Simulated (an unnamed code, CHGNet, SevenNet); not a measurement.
Candidate structures of HfO₂, relaxed level by level: HfO2 (P2₁/c, No. 14); HfO2 (Pbca, No. 61, 24 atoms in the cell; start mp-1858; a measured phase of this formula has another space group); HfO2 (model structure, started from the CdI2 type, P-3m1, No. 164, 3 atoms in the cell); HfO2 (model structure, started from the tetragonal ZrO2 type, P4₂/nmc, No. 137, 6 atoms in the cell; like a known high-temperature phase); fluorite HfO2 (high-temperature phase). Levels: the machine-learned potential CHGNet 0.3.0 (trained on PBE and PBE+U data), the machine-learned potential SevenNet-0 (trained on PBE and PBE+U data), LDA (unnamed code, PAW), r²SCAN in the unnamed code (PAW), r²SCAN+rVV10 (PAW; the unnamed code).

**Question.** Which structure has the lowest energy at each level, and how far above it lie the others?

**Answer.** Lowest: CHGNet 0.3.0, HfO2 (P2₁/c, No. 14); SevenNet-0, HfO2 (P2₁/c, No. 14); LDA, HfO2 (P2₁/c, No. 14); r²SCAN, HfO2 (P2₁/c, No. 14); r²SCAN+rVV10, HfO2 (P2₁/c, No. 14) (within 10 meV/atom of HfO2 (Pbca, No. 61, 24 atoms in the cell; start mp-1858; a measured phase of this formula has another space group), too close to call). Energies above the lowest of these candidates, meV/atom:

| structure | CHGNet 0.3.0 | SevenNet-0 | LDA | r²SCAN | r²SCAN+rVV10 |
|---|---|---|---|---|---|
| HfO2 (P2₁/c, No. 14) | 0 | 0 | 0 | 0 | 0 |
| HfO2 (Pbca, No. 61, 24 atoms in the cell; start mp-1858; a measured phase of this formula has another space group) | 16 | 18 | 11 | 15 | 8 |
| HfO2 (model structure, started from the tetragonal ZrO2 type, P4₂/nmc, No. 137, 6 atoms in the cell; like a known high-temperature phase) | 44 | 60 | 40 | 48 | 42 |
| fluorite HfO2 (high-temperature phase) | 86 | 85 | 61 | 81 | 71 |
| HfO2 (model structure, started from the CdI2 type, P-3m1, No. 164, 3 atoms in the cell) | 162 | 254 | 325 | 293 | 322 |

Found unstable where tested (negative elastic eigenvalue or imaginary modes): HfO2 (P2₁/c, No. 14) with CHGNet 0.3.0; HfO2 (model structure, started from the tetragonal ZrO2 type, P4₂/nmc, No. 137, 6 atoms in the cell; like a known high-temperature phase) with CHGNet 0.3.0; fluorite HfO2 (high-temperature phase) with CHGNet 0.3.0; HfO2 (P2₁/c, No. 14) with SevenNet-0; HfO2 (model structure, started from the tetragonal ZrO2 type, P4₂/nmc, No. 137, 6 atoms in the cell; like a known high-temperature phase) with SevenNet-0; fluorite HfO2 (high-temperature phase) with SevenNet-0. P2₁/c is the measured phase at room temperature, so its instability here is a miss of the potentials or an artefact of the test, not a property of the material.

Static-lattice energies; unlike cells have unlike k meshes, which leaves some meV/atom of uncertainty, and other structures than these can lie lower.

Symmetry holds the fluorite phase in the static calculation, where it need not be a minimum. A relaxation that can't lower its start's symmetry can end on a saddle point above a distorted cell.

Machine-learned potentials (CHGNet 0.3.0, SevenNet-0) are trained on DFT data: a solid inside that data is no test of them.

A model structure was made by putting elements into a prototype or built by hand; it is no filed structure, need not be a known phase, and can be a saddle point held by its symmetry.

A start named mp-… is a Materials Project structure, which need not be a measured phase.
